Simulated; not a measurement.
Input (B3LYP-D3(BJ)/def2-TZVP):

Input:
```yaml
crystal:
  periodic: [false, false, false]
  atoms:
    - {symbol: C, position_ang: [0.05841850, 1.20984419, -0.10719381]}
    - {symbol: O, position_ang: [0.10443172, -0.00249511, 0.68715273]}
    - {symbol: C, position_ang: [0.04689725, -1.21944966, -0.09963650]}
    - {symbol: H, position_ang: [0.10735512, 2.05982813, 0.57194701]}
    - {symbol: H, position_ang: [0.93693114, 1.21933463, -0.75156486]}
    - {symbol: H, position_ang: [-0.84571364, 1.26354201, -0.71474463]}
    - {symbol: H, position_ang: [0.08619287, -2.06559604, 0.58487121]}
    - {symbol: H, position_ang: [-0.85703841, -1.26751497, -0.70797830]}
    - {symbol: H, position_ang: [0.92601656, -1.24204701, -0.74291344]}
    - {symbol: H, position_ang: [-0.64157669, 0.00269153, 1.32278710]}
basis:
  gaussian:
    orbitals: def2-TZVP
hamiltonian:
  xc: b3lyp
  dispersion: d3bj
total_charge: 1
relax: {f_tol: 0.002, max_steps: 150}
```

Output:

```
Functional definition: B3LYP
integrals: 0.04 GiB planned
819 factors; their error is unknown
mean field: 0.45 GiB planned
mean field evaluation 1: about -4216.5994 eV, gradient 7.8e1 eV
mean field evaluation 2: about -4209.0730 eV, gradient 1.0e2 eV
mean field evaluation 4: about -4228.6688 eV, gradient 5.2e0 eV
mean field evaluation 8: about -4228.6952 eV, gradient 3.9e-2 eV
mean field -4228.69521926 eV, -155.4016829953 hartree, gradient 5.0e-5 eV, S^2 0.000000; 0 other end points of the search recorded, 0 dependent functions left out
the calculation of the forces begins
reference -4228.69543821 eV, -155.4016910416 hartree; 13, 13 occupied and 122, 122 virtual orbitals, 819 factors
relax step   1: F+E_penalty+E_count = -4228.91514443 eV  Δ(F+E_penalty+E_count) = +0.000e0 eV  max|allowed force component| = 1.587e0 eV/Å  Δτ_max = 0.0000 Å  (24 SCF iters, accepted)
these checks for a lower state are left out or cut short: starts, cluster_reference, orbital_swaps, neighbouring_geometries, increment
integrals: 0.04 GiB planned
819 factors; their error is unknown
mean field: 0.45 GiB planned
mean field evaluation 16: about -4228.7921 eV, gradient 2.7e-2 eV
mean field -4228.77325193 eV, -155.4045506429 hartree, gradient 2.4e-5 eV, S^2 0.000000; 0 other end points of the search recorded, 0 dependent functions left out
the calculation of the forces begins
reference -4228.77347174 eV, -155.4045587209 hartree; 13, 13 occupied and 122, 122 virtual orbitals, 819 factors
relax step   2: F+E_penalty+E_count = -4228.99184455 eV  Δ(F+E_penalty+E_count) = -7.670e-2 eV  max|allowed force component| = 7.422e-1 eV/Å  Δτ_max = 0.0375 Å  (28 SCF iters, accepted)
these checks for a lower state are left out or cut short: starts, cluster_reference, orbital_swaps, neighbouring_geometries, increment
integrals: 0.04 GiB planned
819 factors; their error is unknown
mean field: 0.45 GiB planned
mean field -4228.79954969 eV, -155.4055170677 hartree, gradient 2.7e-5 eV, S^2 0.000000; 0 other end points of the search recorded, 0 dependent functions left out
the calculation of the forces begins
reference -4228.79977050 eV, -155.4055251826 hartree; 13, 13 occupied and 122, 122 virtual orbitals, 819 factors
relax step   3: F+E_penalty+E_count = -4229.01625244 eV  Δ(F+E_penalty+E_count) = -2.441e-2 eV  max|allowed force component| = 8.739e-2 eV/Å  Δτ_max = 0.0402 Å  (29 SCF iters, accepted)
these checks for a lower state are left out or cut short: starts, cluster_reference, orbital_swaps, neighbouring_geometries, increment
integrals: 0.04 GiB planned
819 factors; their error is unknown
mean field: 0.45 GiB planned
mean field evaluation 32: about -4228.7998 eV, gradient 1.9e-4 eV
mean field -4228.79983291 eV, -155.4055274761 hartree, gradient 2.6e-5 eV, S^2 0.000000; 0 other end points of the search recorded, 0 dependent functions left out
the calculation of the forces begins
reference -4228.80005359 eV, -155.4055355857 hartree; 13, 13 occupied and 122, 122 virtual orbitals, 819 factors
relax step   4: F+E_penalty+E_count = -4229.01686380 eV  Δ(F+E_penalty+E_count) = -6.114e-4 eV  max|allowed force component| = 3.928e-2 eV/Å  Δτ_max = 0.0121 Å  (30 SCF iters, accepted)
these checks for a lower state are left out or cut short: starts, cluster_reference, orbital_swaps, neighbouring_geometries, increment
integrals: 0.04 GiB planned
819 factors; their error is unknown
mean field: 0.45 GiB planned
mean field -4228.80014407 eV, -155.4055389109 hartree, gradient 2.7e-5 eV, S^2 0.000000; 0 other end points of the search recorded, 0 dependent functions left out
the calculation of the forces begins
reference -4228.80036480 eV, -155.4055470226 hartree; 13, 13 occupied and 122, 122 virtual orbitals, 819 factors
relax step   5: F+E_penalty+E_count = -4229.01710298 eV  Δ(F+E_penalty+E_count) = -2.392e-4 eV  max|allowed force component| = 2.112e-2 eV/Å  Δτ_max = 0.0165 Å  (29 SCF iters, accepted)
these checks for a lower state are left out or cut short: starts, cluster_reference, orbital_swaps, neighbouring_geometries, increment
integrals: 0.04 GiB planned
819 factors; their error is unknown
mean field: 0.45 GiB planned
mean field -4228.80015625 eV, -155.4055393583 hartree, gradient 2.7e-5 eV, S^2 0.000000; 0 other end points of the search recorded, 0 dependent functions left out
the calculation of the forces begins
reference -4228.80037697 eV, -155.4055474697 hartree; 13, 13 occupied and 122, 122 virtual orbitals, 819 factors
relax step   6: F+E_penalty+E_count = -4229.01713473 eV  Δ(F+E_penalty+E_count) = -3.176e-5 eV  max|allowed force component| = 1.496e-3 eV/Å  Δτ_max = 0.0031 Å  (30 SCF iters, accepted)
integrals: 0.04 GiB planned
819 factors; their error is unknown
mean field: 0.45 GiB planned
mean field evaluation 64: about -4228.8002 eV, gradient 4.3e-2 eV
mean field -4228.80015625 eV, -155.4055393583 hartree, gradient 2.7e-5 eV, S^2 0.000000; 1 other end points of the search recorded, 0 dependent functions left out
the calculation of the forces begins
reference -4228.80037697 eV, -155.4055474697 hartree; 13, 13 occupied and 122, 122 virtual orbitals, 819 factors
Total energy: -4229.01735545 eV, -155.4135212820 hartree
Atom 0 at     0.054620     1.268579    -0.132221 Å, force    -0.001486     0.000716     0.000497 eV/Å
Atom 1 at     0.067262    -0.002555     0.648967 Å, force     0.000603    -0.000031     0.000929 eV/Å
Atom 2 at     0.042292    -1.278314    -0.124349 Å, force    -0.001496    -0.000684     0.000512 eV/Å
Atom 3 at     0.103475     2.065412     0.602935 Å, force    -0.000093     0.000732     0.000017 eV/Å
Atom 4 at     0.950960     1.238630    -0.742153 Å, force     0.000941    -0.000042    -0.000532 eV/Å
Atom 5 at    -0.853340     1.302675    -0.728888 Å, force     0.000165    -0.000023     0.000073 eV/Å
Atom 6 at     0.083066    -2.071028     0.615736 Å, force    -0.000076    -0.000726     0.000027 eV/Å
Atom 7 at    -0.865793    -1.307143    -0.721104 Å, force     0.000163     0.000031     0.000107 eV/Å
Atom 8 at     0.939060    -1.260986    -0.734139 Å, force     0.000921     0.000024    -0.000576 eV/Å
Atom 9 at    -0.599690     0.002868     1.357942 Å, force     0.000358     0.000002    -0.001055 eV/Å
Dipole moment:    -0.221767     0.001403     0.107436 e Å
```

It need not be the lowest isomer of its formula.
